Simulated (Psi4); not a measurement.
# PBE/def2-SVP run of C2H4OS (thioacetic acid)

Aim: the vertical ionisation energy of C2H4OS (thioacetic acid) at PBE/def2-SVP, from 2 runs. 

Program for the calculation: Psi4 1.11.

5 further runs of the same task are left out: 4 that didn't finish, 1 set aside as unsound or not needed.

### 1 The molecule

C2H4OS: 8 atoms, total charge 0, spin state singlet. As SMILES, `CC(=O)S`. The coordinates come from a PBE0-D4/def2-TZVP relaxation. This is one conformer, not always the lowest.

Bond lengths: C1–C2 1.502 Å, C2–O3 1.197 Å, C2–S4 1.790 Å, C1–H5 1.089 Å, C1–H6 1.091 Å, C1–H7 1.093 Å, S4–H8 1.343 Å. Angles: C1–C2–O3 124.3°, C1–C2–S4 112.8°, O3–C2–S4 122.9°, C2–C1–H5 109.1°, C2–C1–H6 111.9°, C2–C1–H7 108.4°, C2–S4–H8 94.2°, H5–C1–H6 110.6°, H5–C1–H7 108.7°, H6–C1–H7 108.0°.

### 2 Energy and gradient at PBE/def2-SVP

File c2h4os.py:

```python
import psi4

psi4.set_memory('2200 MB')
psi4.set_num_threads(1)
psi4.set_output_file('output.dat', False)

geom = psi4.geometry("""
0 1
C      0.009370     1.055190    -0.001860
C      0.278630    -0.411990    -0.177640
O      1.155120    -0.860900    -0.857880
S     -0.880520    -1.440710     0.717560
H      0.927940     1.610960    -0.185020
H     -0.384160     1.280630     0.989940
H     -0.737970     1.359090    -0.739990
H     -0.368420    -2.592290     0.254890
symmetry c1
""")

psi4.set_options({
    'basis': 'def2-SVP',
    'puream': True,
    'e_convergence': 1e-09,
    'd_convergence': 1e-08,
    'scf_type': 'pk',
    'dft_radial_points': 99,
    'dft_spherical_points': 590,
})

E, wfn = psi4.gradient("pbe", molecule=geom, return_wfn=True)
psi4.oeprop(wfn, "MULLIKEN_CHARGES", "LOWDIN_CHARGES", "DIPOLE", title="PBE")
print('gradient / Eh bohr^-1')
print(E.np.round(6))
print(f'energy = {wfn.energy():.10f} Eh')
for k, v in sorted(psi4.core.scalar_variables().items()):
    print(f'{k:45s} {v:18.10f}')
```

Started as:

```bash
$ python c2h4os.py
```

output.dat:

```text
[...]
  Running in c1 symmetry.
[...]
  Nuclear repulsion =  154.200136318152857
[...]
  Multiplicity = 1
[...]
  Nalpha       = 20
  Nbeta        = 20
[...]
    Number of basis functions: 80
[...]
   @RKS iter   1:  -551.09043457378948    4.12541e-02   1.05164e-02 ADIIS/DIIS
[...]
   @RKS iter  13:  -551.44820843675916   -7.95808e-13   2.62042e-09 DIIS
[...]
    Orbital Energies [Eh]
    ---------------------
    Doubly Occupied:
       1A    -88.042619     2A    -18.757678     3A    -10.002764
       4A     -9.914293     5A     -7.688825     6A     -5.716801
       7A     -5.712045     8A     -5.706695     9A     -0.962998
      10A     -0.717983    11A     -0.663706    12A     -0.489905
      13A     -0.425005    14A     -0.413660    15A     -0.398376
      16A     -0.354332    17A     -0.340316    18A     -0.336992
      19A     -0.236322    20A     -0.220152
[...]
  @RKS Final Energy:  -551.44820843675916
   => Energetics <=
    Nuclear Repulsion Energy =            154.2001363181528575
    One-Electron Energy =               -1064.2439624091157384
    Two-Electron Energy =                 404.8202059757462621
    DFT Exchange-Correlation Energy =     -46.2245883215426048
    Empirical Dispersion Energy =           0.0000000000000000
    VV10 Nonlocal Energy =                  0.0000000000000000
    Total Energy =                       -551.4482084367591597
[...]
  -Total Gradient:
     Atom            X                  Y                   Z
    ------   -----------------  -----------------  -----------------
       1        0.000961583550     0.003469009470    -0.001217949041
       2        0.009182425072    -0.007597927750    -0.008116193372
       3       -0.021251219550     0.010537398426     0.016723683167
       4        0.013000854457    -0.001835257045    -0.010330318419
       5       -0.009218393444    -0.005743162528     0.002093385028
       6        0.004088384369    -0.003133477544    -0.009791454943
       7        0.007247638407    -0.003901222494     0.007118879054
       8       -0.004013507773     0.008203095312     0.003521435058
[...]
 Multipole Moments:
 ------------------------------------------------------------------------------------
     Multipole            Electronic (a.u.)      Nuclear  (a.u.)        Total (a.u.)
 ------------------------------------------------------------------------------------
 L = 1.  Multiply by 2.5417464519 to convert [e a0] to [Debye]
 Dipole X            :         -0.1759388           -0.2074473           -0.3833861
 Dipole Y            :         -3.6567129            4.0221651            0.3654521
 Dipole Z            :          0.2784754           -0.0529574            0.2255181
 Magnitude           :                                                    0.5756723
[...]
  Mulliken Charges: (a.u.)
   Center  Symbol    Alpha    Beta     Spin     Total
       1     C     2.99097  2.99097  0.00000  0.01806
       2     C     3.04677  3.04677  0.00000 -0.09354
       3     O     4.07135  4.07135  0.00000 -0.14269
       4     S     8.02371  8.02371  0.00000 -0.04742
       5     H     0.47119  0.47119  0.00000  0.05762
       6     H     0.47643  0.47643  0.00000  0.04713
       7     H     0.46427  0.46427  0.00000  0.07147
       8     H     0.45531  0.45531  0.00000  0.08937
   Total alpha = 20.00000, Total beta = 20.00000, Total charge =  0.00000
[...]
```

On the terminal:

```text
gradient / Eh bohr^-1
[[ 0.000962  0.003469 -0.001218]
 [ 0.009182 -0.007598 -0.008116]
 [-0.021251  0.010537  0.016724]
 [ 0.013001 -0.001835 -0.01033 ]
 [-0.009218 -0.005743  0.002093]
 [ 0.004088 -0.003133 -0.009791]
 [ 0.007248 -0.003901  0.007119]
 [-0.004014  0.008203  0.003521]]
energy = -551.4482084368 Eh
CURRENT ENERGY                                   -551.4482084368
CURRENT REFERENCE ENERGY                         -551.4482084368
DD SOLVATION ENERGY                                 0.0000000000
DFT FUNCTIONAL TOTAL ENERGY                      -551.4482084368
DFT TOTAL ENERGY                                 -551.4482084368
DFT VV10 ENERGY                                     0.0000000000
DFT XC ENERGY                                     -46.2245883215
GRID ELECTRONS ALPHA                               20.0000002927
GRID ELECTRONS BETA                                20.0000002927
GRID ELECTRONS TOTAL                               40.0000005854
NUCLEAR REPULSION ENERGY                          154.2001363182
ONE-ELECTRON ENERGY                             -1064.2439624091
PCM POLARIZATION ENERGY                             0.0000000000
PE ENERGY                                           0.0000000000
SCF ITERATION ENERGY                             -551.4482084368
SCF ITERATIONS                                     13.0000000000
SCF TOTAL ENERGY                                 -551.4482084368
TWO-ELECTRON ENERGY                               404.8202059757
XC GRID RADIAL POINTS                              99.0000000000
XC GRID SPHERICAL POINTS                          590.0000000000
XC GRID TOTAL POINTS                           439520.0000000000
```

Wall time 13 s (1 thread of Intel Xeon 6975P-C (Granite Rapids), shared host); peak memory 1.2 GiB.

### 3 The doublet cation, same level

File job.inp:

```
memory 2200 MB

molecule mol {
  1 2
  C      0.01770673     1.99402011    -0.00351489
  C      0.52653439    -0.77854827    -0.33569095
  O      2.18286044    -1.62686522    -1.62115825
  S     -1.66394165    -2.72254733     1.35599188
  H      1.75355246     3.04427320    -0.34963713
  H     -0.72595719     2.42003997     1.87071548
  H     -1.39456119     2.56830788    -1.39837843
  H     -0.69621290    -4.89871814     0.48167229
  units au
  symmetry c1
  no_reorient
  no_com
}

set {
  basis def2-SVP
  reference uks
  puream true
  e_convergence 1e-09
  d_convergence 1e-08
  scf_type pk
  dft_radial_points 99
  dft_spherical_points 590
  maxiter 100
}

E, wfn = gradient("pbe", return_wfn=True)
oeprop(wfn, "LOWDIN_CHARGES", "WIBERG_LOWDIN_INDICES", "QUADRUPOLE")
```

Started as:

```bash
$ psi4 job.inp job.out -n 1
```

job.out:

```text
[...]
  Running in c1 symmetry.
[...]
  Nuclear repulsion =  154.200136275629688
[...]
  Multiplicity = 2
[...]
  Nalpha       = 20
  Nbeta        = 19
[...]
    Number of basis functions: 80
[...]
   @UKS iter   1:  -550.72035274903669    4.11336e-01   1.01874e-02 ADIIS/DIIS
[...]
   @UKS iter  29:  -551.09176892442576    0.00000e+00   1.44257e-09 DIIS
[...]
   @S^2 Observed:                7.546967785E-01
[...]
    Orbital Energies [Eh]
    ---------------------
    Alpha Occupied:
       1A    -88.333626     2A    -19.101857     3A    -10.280419
       4A    -10.145970     5A     -7.977595     6A     -6.007748
       7A     -6.000958     8A     -5.994867     9A     -1.283982
      10A     -0.991025    11A     -0.912301    12A     -0.749115
      13A     -0.703121    14A     -0.684859    15A     -0.674200
      16A     -0.605641    17A     -0.585628    18A     -0.580806
      19A     -0.536007    20A     -0.505226
    Alpha Virtual:
      21A     -0.324318    22A     -0.257432    23A     -0.191503
      24A     -0.127210    25A     -0.091902    26A     -0.078809
[...]
  @UKS Final Energy:  -551.09176892442576
   => Energetics <=
    Nuclear Repulsion Energy =            154.2001362756296885
    One-Electron Energy =               -1053.3637517624147222
    Two-Electron Energy =                 393.9309344697147708
    DFT Exchange-Correlation Energy =     -45.8590879073555300
    Empirical Dispersion Energy =           0.0000000000000000
    VV10 Nonlocal Energy =                  0.0000000000000000
    Total Energy =                       -551.0917689244257645
[...]
  -Total Gradient:
     Atom            X                  Y                   Z
    ------   -----------------  -----------------  -----------------
       1       -0.008372609237    -0.003379611409    -0.003984423911
       2        0.031438177536    -0.019340192120    -0.007860629356
       3       -0.021575374419     0.016706027540     0.009624407753
       4       -0.001444142577    -0.003900892558    -0.005588713340
       5       -0.009944346947    -0.006876210653     0.002281070680
       6        0.003155404511     0.000401040670    -0.011033407794
       7        0.008881777696     0.000622749800     0.011673922567
       8       -0.002141184773     0.015765870122     0.004889381338
[...]
 Multipole Moments:
 ------------------------------------------------------------------------------------
     Multipole            Electronic (a.u.)      Nuclear  (a.u.)        Total (a.u.)
 ------------------------------------------------------------------------------------
 L = 1.  Multiply by 2.5417464519 to convert [e a0] to [Debye]
 Dipole X            :          6.4341564           -6.9579150           -0.5237586
 Dipole Y            :         45.1900816          -46.1489451           -0.9588635
 Dipole Z            :         -6.9961182            7.2957412            0.2996230
 Magnitude           :                                                    1.1329238
 L = 2.  Multiply by 1.3450342976 to convert [e a0^2] to [Debye ang]
 Quadrupole XX       :       -109.4832546           90.1150520          -19.3682026
 Quadrupole XY       :        -43.0618057           45.2353869            2.1735812
[...]
```

Wall time 32 s (1 thread of Intel Xeon 6975P-C (Granite Rapids), shared host); peak memory 1.2 GiB.

### 4 Outcome

Level: PBE/def2-SVP.

| quantity | value |
| --- | --- |
| singlet C2H4OS: total energy | -551.44821 Eh |
| singlet C2H4OS: dipole moment | 1.46 D |
| singlet C2H4OS: HOMO energy | -5.99 eV |
| singlet C2H4OS: LUMO energy | -1.43 eV |
| singlet C2H4OS: HOMO–LUMO gap | 4.56 eV |
| singlet C2H4OS: largest force on an atom | 1.492 eV/Å |
| doublet cation: total energy | -551.09177 Eh |
| doublet cation: HOMO energy (highest over α and β) | -13.41 eV |
| doublet cation: LUMO energy (lowest over α and β) | -13.29 eV |
| doublet cation: ⟨S²⟩ | 0.755 |
| doublet cation: largest force on an atom | 1.941 eV/Å |
| vertical ionisation energy (to the doublet cation) | 9.699 eV |

**Reading.** Removing an electron at fixed nuclei costs 9.70 eV (224 kcal/mol). The largest force (singlet C2H4OS) is 1.49 eV/Å: the shape isn't a stationary point for this species at this level. −ε(HOMO) before ionisation, 5.99 eV, is 3.71 eV below this ionisation energy. Mulliken charges (singlet C2H4OS) run from -0.14 on O3 to +0.09 on H8.
